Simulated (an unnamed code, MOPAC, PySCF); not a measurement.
Molecule: C$_{2}$Cl$_{4}$, charge 0, multiplicity 1. SMILES: ClC(Cl)=C(Cl)Cl
Structure (B3LYP-D3(BJ)/def2-TZVP (unnamed code) minimum search):
```xyz
6

C     -0.0004    -0.0005     0.6696
C      0.0004     0.0005    -0.6696
Cl     0.0045     1.4501     1.5909
Cl    -0.0065    -1.4527     1.5885
Cl    -0.0045    -1.4501    -1.5909
Cl     0.0065     1.4527    -1.5885
```
Charge 0, spin multiplicity 1.

Wanted: vertical ionisation energy to the doublet, in eV. Terms: UHF or UKS for open shells; dispersion terms only where a functional's name holds one; non-relativistic; 6-31G* and kin with 6d, 5d where marked; spin-orbit terms left out; each state is the SCF solution reached for its charge and spin. First-principles rows: single points at B3LYP-D3(BJ) geometries (unnamed code). Semi-empirical rows: differences of heats of formation at the shared geometry for vertical values.

| species | coefficient | E at M06-2X/6-31G* (5d) (PySCF), Eh | E at B3LYP/def2-TZVPD (unnamed code), Eh | heat of formation at AM1 (MOPAC), kcal/mol |
|---|---|---|---|---|
| charge 1, doublet | +1 | -1916.43014 | -1916.77223 | 212.86 |
| charge 0, singlet | -1 | -1916.78334 | -1917.11185 | -11.26 |

 1 Eh = 27.2114 eV and 1 eV = 23.0605 kcal/mol.

Question: Work the quantity out at each level.

Answer: 
- M06-2X/6-31G* (5d): the sum of coefficient times E is 0.35320 Eh, or 9.611 eV. Result: 9.61 eV.
- B3LYP/def2-TZVPD: the sum of coefficient times E is 0.33962 Eh, or 9.242 eV. Result: 9.24 eV.
- AM1: the sum of coefficient times heat of formation is 224.12 kcal/mol, or 9.72 eV.
